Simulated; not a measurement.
Compare A (`COCC=N`) with its isomer B (`NCC1CO1`).

Program: an electronic-structure code. Geometries: PBE0-D4/def2-TZVP. ΔE: electronic, gas phase. CCSD(T)/CBS adds triple-zeta CCSD(T) − MP2 to the extrapolated MP2 energy (def2 sets, frozen cores). Functionals use def2-TZVPP. B3LYP here is the variant with VWN-RPA as its local correlation; programs differ in this. One conformer a species, not always the lowest.

Task: Which is lower in electronic energy at CCSD(T)/CBS, and by how much? (Estimate.)

Result: Computed: A, by 17.0 kJ/mol.

Task: Give E(B) − E(A) in kJ/mol with HF/def2-TZVPP, CCSD/def2-TZVPP, PBE-D4, B3LYP-D4, B2PLYP, ωB97M-V, PBE0-D4. (An estimate is asked.)

Result: the program gave: HF/def2-TZVPP 37.0, CCSD/def2-TZVPP 20.2, PBE-D4 8.0, B3LYP-D4 27.0, B2PLYP 22.4, ωB97M-V 14.4, PBE0-D4 3.6. None reverses the order clearly.

Largest T1 diagnostic: 0.012.

From PBE to PBE0 (25 % exact exchange), in def2-TZVPP and without D4, E(B) − E(A) moves by −4.4 kJ/mol. In def2-TZVPP, CCSD(T) changes the Hartree–Fock value by −16.7 kJ/mol (the triples alone add +0.1 kJ/mol) and MP2 changes it by −29.1 kJ/mol.

Wall-clock times of runs on species here (12 atoms): PBE0-D4/def2-TZVPP single point (2 runs), 0.95 to 2.4 s each; CCSD(T)/def2-TZVPP single point (2 runs), 45 s to 2.8 min each. They ran on 4 threads of AMD EPYC 9R45 or Arm Neoverse V1. The hosts were shared with other jobs. The program was a development build.
